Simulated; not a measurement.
Input file:

```yaml
crystal:
  periodic: [false, false, false]
  atoms:
    - {symbol: Ge, position_ang: [0.000000, 0.000000, 1.693800]}
    - {symbol: N, position_ang: [0.000000, 0.000000, -0.024900]}
    - {symbol: Si, position_ang: [0.000000, 0.000000, -1.668900]}
basis:
  gaussian: {orbitals: cc-pVTZ}
total_charge: 1
magnetization: {spin_polarized: false, initial_magnetization: 2}
correlation: {method: bccd_t, electrons: outside_noble_gas}
```

```sh
$ dft run in.yaml --threads 2 --pin off --events-out ev --progress --plain --max-ram 24576MiB --backend cuda --devices 0, --max-vram 18GiB
```

Output:

```
678 factors; integrals over basis functions are off by at most 1.6e-3 eV
mean field evaluation 1: about -65797.6032 eV, gradient 6.9e1 eV
mean field evaluation 2: about -65797.7469 eV, gradient 6.9e1 eV
mean field evaluation 4: about -65808.4957 eV, gradient 8.6e0 eV
mean field evaluation 8: about -65808.7600 eV, gradient 1.7e0 eV
mean field evaluation 16: about -65809.8367 eV, gradient 1.3e0 eV
mean field evaluation 32: about -65808.8158 eV, gradient 1.3e0 eV
mean field evaluation 64: about -65808.7225 eV, gradient 7.2e-6 eV
mean field evaluation 96: about -65808.0302 eV, gradient 1.3e1 eV
mean field evaluation 128: about -65809.5719 eV, gradient 1.7e-6 eV
mean field evaluation 160: about -65809.2768 eV, gradient 2.4e0 eV
...
cycle  70  -10.53977539 eV  change    1.1e-2 eV  update   1.1e-3
cycle  71  -10.54524652 eV  change   -5.5e-3 eV  update   7.1e-4
cycle  72  -10.54269031 eV  change    2.6e-3 eV  update   3.3e-4
cycle  73  -10.54442289 eV  change   -1.7e-3 eV  update   2.9e-4
cycle  74  -10.54541644 eV  change   -9.9e-4 eV  update   1.0e-4
cycle  75  -10.54437640 eV  change    1.0e-3 eV  update   8.9e-5
cycle  76  -10.54463221 eV  change   -2.6e-4 eV  update   3.9e-5
cycle  77  -10.54470157 eV  change   -6.9e-5 eV  update   1.7e-5
cycle  78  -10.54469306 eV  change    8.5e-6 eV  update   7.2e-6
cycle  79  -10.54469123 eV  change    1.8e-6 eV  update   3.6e-6
perturbative correction -0.77128607 eV, -0.0283442403 hartree
WARN: these amplitudes may be one of several solutions (largest doubles amplitude 0.17, level shift 1.93 eV)
Total energy: -65820.03846247 eV, -2418.8417990712 hartree
```

Ran on 2 threads of AMD EPYC 7R13 with a shared H100 80 GB, shared host: 26 s wall, 0.83 GiB peak host memory.
